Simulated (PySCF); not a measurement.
Screening by computed properties: pick the candidate that meets the target.

All species are isolated and taken at one optimised geometry, non-relativistic unless stated; the electronic structure was computed with PySCF and density fitting.

Dipoles, sizes and rotational constants follow the conformer. The torsions of the flexible species, by atom-mapped SMILES:
- `[CH3:1][CH:2]([CH3:3])[C@H:4]1[CH2:5][SiH2:6]1`: C1–C2–C4–C5 73°
- `[F:1][CH:2]([F:3])[SiH2:4][C:5]#[C:6][GeH3:7]`: F1–C2–Si4–C5 -65°
- `[CH2:1]=[CH:2][CH2:3][CH2:4][CH2:5][SiH3:6]`: C1–C2–C3–C4 121°, C2–C3–C4–C5 179°, C3–C4–C5–Si6 178°
- `[CH3:1][C:2]#[C:3][CH2:4][C@H:5]([F:6])[C:7]([F:8])([F:9])[F:10]`: C3–C4–C5–F6 -171°, C4–C5–C7–F8 51°
- `[CH2:1]=[CH:2][SiH2:3][CH2:4][CH2:5][CH3:6]`: C1–C2–Si3–C4 123°, C2–Si3–C4–C5 179°, Si3–C4–C5–C6 180°

The conformers of `O=C[SiH]1NCCN1` and `C[SiH]1CCCC1` aren't listed.

Task: Wanted: dipole moment between 2 D and 2.8 D (CAM-B3LYP/def2-SVPD) and electronic spatial extent ⟨r²⟩ about the centre of nuclear charge above 1200 bohr² (CAM-B3LYP/def2-SVPD), at PBE0-D3(BJ)/def2-SVP geometries. Which candidate meets both?
A. `C(C[C@@H](C(F)(F)F)F)#CC`
B. `CC(C)[C@H]1C[SiH2]1`
C. `C=CCCC[SiH3]`
D. `[SiH2](C#[C][GeH3])C(F)F`

Result: D. Computed values:
| species | dipole moment | electronic spatial extent ⟨r²⟩ about the centre of nuclear charge |
| --- | --- | --- |
| CC(C)[C@H]1C[SiH2]1 | 0.05 D | 903 bohr² |
| C=CCCC[SiH3] | 0.61 D | 1399 bohr² |
| [SiH2](C#[C][GeH3])C(F)F | 2.62 D | 2720 bohr² |
| C(C[C@@H](C(F)(F)F)F)#CC | 2.90 D | 1722 bohr² |

Task: Wanted: smallest rotational constant below 0.9 GHz (PBE0-D3(BJ)/def2-SVP) and lowest triplet excitation (Tamm–Dancoff) above 4.3 eV (TDA CAM-B3LYP/def2-SVPD), at PBE0-D3(BJ)/def2-SVP geometries. Which candidate meets both?
A. `C=CCCC[SiH3]`
B. `C=C[SiH2]CCC`
C. `C1C=CC=1`
D. `C1[C@H](C(C)C)[SiH2]1`

Result: A. Computed values:
```csv
species,smallest rotational constant,lowest triplet excitation (Tamm–Dancoff)
C=CCCC[SiH3],0.840 GHz,4.36 eV
C=C[SiH2]CCC,0.953 GHz,4.21 eV
C1[C@H](C(C)C)[SiH2]1,1.452 GHz,4.93 eV
C1C=CC=1,7.323 GHz,1.14 eV
```

Task: Wanted: lowest singlet excitation above 7 eV (TDDFT CAM-B3LYP/def2-SVPD) and vertical ionisation energy above 9 eV (ΔSCF CAM-B3LYP/def2-SVPD), at PBE0-D3(BJ)/def2-SVP geometries. Which candidate meets both?
A. `C=CCCC[SiH3]`
B. `C=C[SiH2]CCC`
C. `C1C=CC=1`
D. `C1[C@H](C(C)C)[SiH2]1`

Result: A. Computed values:
```
              species  lowest singlet excitation  vertical ionisation energy
             C1C=CC=1                    2.64 eV                     7.95 eV
C1[C@H](C(C)C)[SiH2]1                    6.28 eV                     8.67 eV
         C=C[SiH2]CCC                    6.71 eV                     9.80 eV
         C=CCCC[SiH3]                    7.30 eV                     9.59 eV
```

Task: Wanted: static isotropic polarisability above 94 au (CAM-B3LYP/def2-SVPD) and HOMO–LUMO gap below 10.3 eV (CAM-B3LYP/def2-SVPD), at PBE0-D3(BJ)/def2-SVP geometries. Which candidate meets both?
A. `C1[SiH](CCC1)C`
B. `C1=CC=C1`
C. `O=C[SiH]1NCCN1`
D. `FC(F)[SiH2]C#[C][GeH3]`
E. `CC(C)[C@H]1C[SiH2]1`
F. `CC#CC[C@H](F)C(F)(F)F`
G. `C(CC[SiH3])C=C`

Result: D. Computed values:
```
               species  static isotropic polarisability  HOMO–LUMO gap
              C1=CC=C1                          42.8 au        6.43 eV
 CC#CC[C@H](F)C(F)(F)F                          75.0 au       10.09 eV
        O=C[SiH]1NCCN1                          77.2 au        7.53 eV
        C1[SiH](CCC1)C                          84.0 au       10.50 eV
   CC(C)[C@H]1C[SiH2]1                          88.9 au        9.10 eV
        C(CC[SiH3])C=C                          92.0 au        9.94 eV
FC(F)[SiH2]C#[C][GeH3]                          96.5 au        9.80 eV
```

Wall times with 8 to 18 atoms in the input: PBE0-D3(BJ)/def2-SVP geometry optimisation (4 runs), 12 to 83 s each; TDDFT CAM-B3LYP/def2-SVPD (8 runs), 14 s to 11 min each. They ran on one thread of various Arm Neoverse and Intel Xeon processors (where recorded). The times give a sense of scale, and aren't a controlled comparison. Some hosts were shared with other jobs.
